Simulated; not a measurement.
Input file:

```yaml
crystal:
  periodic: [false, false, false]
  atoms:
    - {symbol: O, position_ang: [0.000000, -0.840051, 1.630592]}
    - {symbol: Ge, position_ang: [0.000000, 0.254500, 0.376244]}
    - {symbol: Si, position_ang: [0.000000, -0.242609, -1.929541]}
    - {symbol: H, position_ang: [0.000000, 1.753269, 0.767147]}
basis:
  gaussian: {orbitals: cc-pVDZ, point_charges: [{charge: -1.00, position_ang: [3.684, -0.524, 0.506]}]}
total_charge: 1
magnetization: {spin_polarized: false, initial_magnetization: 4}
hamiltonian: {xc: {name: B3LYP}}
correlation: {method: ccsd_t, electrons: outside_noble_gas}
output: {forces: true}
```

```sh
$ dft run in.yaml --threads 1 --pin off --events-out ev --progress --plain --max-ram 2393MiB
```

The program prints:

```
684 factors; integrals over basis functions are off by at most 9.5e-4 eV
mean field evaluation 1: about -66420.2225 eV, gradient 1.0e2 eV
mean field evaluation 2: about -66420.2696 eV, gradient 1.0e2 eV
mean field evaluation 4: about -66383.1345 eV, gradient 1.1e2 eV
mean field evaluation 8: about -66449.4040 eV, gradient 1.5e0 eV
mean field evaluation 16: about -66449.4901 eV, gradient 3.3e-6 eV
mean field evaluation 32: about -66385.5203 eV, gradient 5.8e1 eV
mean field -66449.49012930 eV, -2441.9737211698 hartree, gradient 3.3e-6 eV, S^2 6.000000; 2 other end points of the search recorded, 0 dependent functions left out
mean field evaluation 64: about -66380.4676 eV, gradient 9.1e-3 eV
mean field evaluation 96: about -66371.7347 eV, gradient 1.2e1 eV
mean field evaluation 128: about -66374.6224 eV, gradient 5.8e0 eV
20 core orbitals not correlated: weight in the atoms' cores, before any rotation towards them, 0.981 or more for the frozen orbitals, at most 0.018 for the correlated occupied ones
reference -66379.21248822 eV, -2439.3910654959 hartree; 9, 5 occupied and 35, 39 virtual orbitals, 684 factors
second order -7.82402982 eV of doubles, -0.61888804 eV of singles
cycle   1  -8.39564514 eV  change    4.5e-2 eV  update   1.2e-1
...
cycle  20  -8.83920742 eV  change    1.6e-5 eV  update   2.2e-5
cycle  21  -8.83920485 eV  change    2.6e-6 eV  update   1.1e-5
cycle  22  -8.83920253 eV  change    2.3e-6 eV  update   5.7e-6
cycle  23  -8.83919939 eV  change    3.1e-6 eV  update   3.2e-6
cycle  24  -8.83920107 eV  change   -1.7e-6 eV  update   1.8e-6
cycle  25  -8.83920062 eV  change    4.5e-7 eV  update   1.1e-6
cycle  26  -8.83920104 eV  change   -4.2e-7 eV  update   7.8e-7
cycle  27  -8.83920134 eV  change   -2.9e-7 eV  update   4.6e-7
cycle  28  -8.83920137 eV  change   -3.8e-8 eV  update   2.6e-7
cycle  29  -8.83920143 eV  change   -5.7e-8 eV  update   1.5e-7
perturbative correction -0.32034901 eV, -0.0117726091 hartree
the calculation of the forces begins
Total energy: -66388.37203866 eV, -2439.7276727661 hartree
Atom 0 at     0.000000    -0.840051     1.630592 Å, force    -0.176604    -2.733029     3.210440 eV/Å
Atom 1 at     0.000000     0.254500     0.376244 Å, force     1.134180     2.797014    -3.864830 eV/Å
Atom 2 at     0.000000    -0.242609    -1.929541 Å, force     0.082492    -0.070853     0.568686 eV/Å
Atom 3 at     0.000000     1.753269     0.767147 Å, force    -0.042879    -0.227753     0.237139 eV/Å
Dipole moment:     0.236499     0.218482    -0.389360 e Å
```

Forces (eV/Å):
```
O   -0.177 -2.733  3.210
Ge   1.134  2.797 -3.865
Si   0.082 -0.071  0.569
H   -0.043 -0.228  0.237
```

Ran on 1 thread of Arm Neoverse V1, shared host: 26 s wall, 0.22 GiB peak host memory.
